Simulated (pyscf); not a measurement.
# Atom transfer: F–Si(SiH₃)(SiH₃)–Cl + silyl (SiH₃•) -> H₃Si–Si•(SiH₃)–Cl + F–SiH₃

Gas phase, doublet surface, charge 0. Bonds broken: Si2–F15. Bonds formed: Si4–F15. Optimised with ωB97X-D3(BJ)/def2-SVP in PySCF.

Transition state (Å):

```xyz
15

Cl     1.5483     2.0233     0.6961
Si     0.1050     0.5137     0.6656
Si    -1.1401     0.6994     2.6132
Si    -1.7286    -0.1331    -1.0538
Si     1.3540    -1.4173     0.3163
H     -0.2457     0.9279     3.7842
H     -1.9175    -0.5583     2.8112
H     -2.0794     1.8488     2.4692
H     -2.2281    -1.2342    -0.1586
H     -0.9217    -0.7128    -2.1573
H     -2.9496     0.5458    -1.5616
H      0.4418    -2.5963     0.3771
H      2.4395    -1.5681     1.3307
H      1.9587    -1.3250    -1.0432
F     -0.8842     1.4823    -0.7346
```

One imaginary mode, 279i cm⁻¹; descent along it reached the two sides named, in the forms told below.

```tsv
bond	change	reactant side (Å)	saddle	product side
Si2–F15	breaks	1.643	1.969	3.3
Si4–F15	forms	2.9	1.850	1.636
```

Electronic energies relative to the separated reactants (kcal/mol):

```
level                   barrier  reaction energy  reverse barrier
----------------------  -------  ---------------  ---------------
ωB97X-D3(BJ)/def2-TZVP     11.7             -7.8             19.5
PBE/def2-TZVP              12.0             -6.1             18.2
r²SCAN/def2-TZVP           13.6             -5.8             19.4
B3LYP-D3(BJ)/def2-TZVP     15.2             -6.8             22.0
PBE0-D3(BJ)/def2-TZVP      12.3             -6.2             18.5
M06-2X/def2-TZVP           19.2             -6.3             25.5
ωB97M-D3(BJ)/def2-TZVP     15.3             -6.5             21.9
HF/def2-TZVP               40.3             -6.0             46.3
```

With ωB97M-D3(BJ)/def2-TZVP energies and thermal terms (ideal gas, 1 atm, RRHO with modes under 100 cm⁻¹ raised to 100, one conformer, R ln 2 for chiral ones without a mode under 150 cm⁻¹), in kcal/mol:

```tsv
T (K)	ΔH‡	ΔG‡	ΔH	ΔG
298	16.5	27.9	-5.2	-5.6
600	16.8	39.3	-5.7	-5.8
900	17.3	50.4	-5.9	-5.9
1200	17.8	61.3	-6.1	-5.8
```

On the reactant side the descent ends in a complex, 5.5 kcal/mol under the separated species and 17.2 kcal/mol under the saddle at ωB97X-D3(BJ)/def2-TZVP. At the saddle there is also a short Si–Si contact that neither side keeps. This is the saddle that the search found; another between the same sides may lie lower. The angle at the transferred F is 86°: a side-on saddle. No collinear one was compared.
